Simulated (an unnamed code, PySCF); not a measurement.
Gas-phase enthalpy of formation at 298 K, by the atomisation route, of ClC(Cl)C(Cl)Cl (SMILES; C2H2Cl4). Structures are relaxed separately at B3LYP-D3(BJ)/def2-TZVP in the unnamed code, one conformer each, not searched for the lowest. Valence correlation only, unless marked. Open shells are spin-unrestricted. No spin-orbit coupling. No relativistic terms. CBS marks a two-point X^-3 extrapolation of the correlation energy; Hartree-Fock from the larger set. The bracket is a focal-point correction in the basis named. Thermal terms are rigid-rotor harmonic-oscillator values from B3LYP-D3(BJ) frequencies (PySCF) at 298.15 K and 1 atm. 1 Eh = 627.5095 kcal/mol.

| species | count | E, RI-MP2/CBS(cc-pV(T+d)Z,cc-pV(Q+d)Z)+[CCSD(T)-MP2]/cc-pV(T+d)Z (unnamed code) (Eh) | E, PBE/def2-TZVPD (unnamed code) (Eh) | measured ΔHf at 0 K (kcal/mol) | H(298) - H(0) of the element (kcal/mol) |
|---|---|---|---|---|---|
| ClC(Cl)C(Cl)Cl | 1 | -1916.39447 | -1917.44856 | - | - |
| C atom | 2 | -37.79136 | -37.79605 | 169.98 | 0.25 |
| Cl atom | 4 | -459.70639 | -459.95933 | 28.59 | 1.10 |
| H atom | 2 | -0.49995 | -0.49962 | 51.63 | 1.01 |

Molecule: zero-point energy 24.35, H(298) - H(0) 4.90 kcal/mol. The route leaves out scalar relativity and anharmonic zero-point terms, the atoms' spin-orbit terms, and in the frozen-core level the core correlation. Atomic data: G2/97 table in ASE.

Task: Work out De, D0 and ΔHf at 0 and 298 K at both levels, and their errors against the measured value.

Result: 
The atoms' values sum to 557.58 (0 K) and 6.92 (thermal), in kcal/mol.
- RI-MP2/CBS(cc-pV(T+d)Z,cc-pV(Q+d)Z)+[CCSD(T)-MP2]/cc-pV(T+d)Z: De = 618.91; D0 = 618.91 - 24.35 = 594.56; ΔHf(0 K) = 557.58 - 594.56 = -36.98; ΔHf(298 K) = -36.98 + 4.90 - 6.92 = -39.00; error -3.3.
- PBE/def2-TZVPD: De = 640.00; D0 = 640.00 - 24.35 = 615.65; ΔHf(0 K) = 557.58 - 615.65 = -58.07; ΔHf(298 K) = -58.07 + 4.90 - 6.92 = -60.09; error -24.4.
Measured: -35.7 kcal/mol (CRC Handbook, as tabulated in the package chemicals). This is an older compilation, not checked against later work.
